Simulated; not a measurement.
Reaction (formal exchange of groups at a C–C bond): `CCCCSC` + `CCF` → `CCC(C)F` + `CCSC`

Gas-phase electronic energies from the program, PBE0-D4/def2-TZVP geometries. CCSD(T)/CBS adds triple-zeta CCSD(T) − MP2 to the extrapolated MP2 energy (def2 sets, frozen cores). DFT in def2-TZVPP. Each species was taken in one conformer, which may not be the lowest.

(1) Is it downhill or uphill in electronic energy at CCSD(T)/CBS, and by how much? (Estimate.)

(2) What do these levels give: revPBE-D4, BHLYP, LC-ωPBE, MP2/def2-TZVPP, MP2/def2-QZVPP, MP2/CBS(def2)? (An estimate is asked.)

Largest T1 diagnostic among the species: 0.010.

Answers

(1) Computed: Downhill: ΔE = -17.9 kJ/mol.

(2) The program gave: revPBE-D4 -15.3, BHLYP -19.6, LC-ωPBE -19.3, MP2/def2-TZVPP -15.9, MP2/def2-QZVPP -16.3, MP2/CBS(def2) -16.7 kJ/mol.

Leaving LDA and LC-ωPBE aside and taking each functional with its dispersion term where it has one, the values, not all of them listed here, spread over 5.0 kJ/mol, from r2SCAN-D4 to revPBE-D4.

Wall times of runs on species here: PBE0-D4/def2-TZVP vibrational analysis (3 runs), 30 s to 3.2 min each. They ran on 2 to 4 threads of Intel Xeon Platinum 8175M (where recorded). Some shared hosts; development build.
